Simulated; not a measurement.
1T (CdI2-type) PtSe2

Calculation: LC-ωPBE (PAW).

Numerical settings: plane-wave cutoff 460 eV, 9×9×6 k mesh (along the axes of the cell as run), Fermi–Dirac smearing 0.01 eV, scalar-relativistic PAW data made under PBE.

Cell (relaxed at this level):

PtSe2 is taken in the trigonal space group P-3m1 (No. 164), the CdI2 type structure, Pearson symbol hP3. Lattice parameters: a = b = 3.6390 Å, c = 6.4987 Å, α = β = 90.00°, γ = 120.00°. Pt on 1a is coordinated by 6 Se at 2.470 Å (octahedral). Se on 2d sees 3 Pt at 2.470 Å (trigonal pyramidal). (Neighbours: up to the widest gap in distance over summed covalent radii, below 1.35, at either atom; cation-cation and far metal-metal contacts left out.)

```yaml
band_gap: 5.77 eV (on the SCF k mesh)
"Γ–Γ gap": 8.06 eV
```

Note: the cell comes from a level without a dispersion term, which matters for the spacing of layers, chains or molecules; the cell has widely spaced layers and the level no dispersion term, so the layers end up much too far apart. Real bulk PtSe2 is a semimetal: the wide gap here comes from LC-ωPBE's unscreened long-range exchange, which greatly overestimates gaps in bulk solids, and from the overly wide layer spacing.

Spin–orbit coupling is not included; with these elements it can move the gap by several tenths of an eV or more.

Static lattice: no zero-point or thermal effects.

It cost roughly 5 core-hours of CPU time.
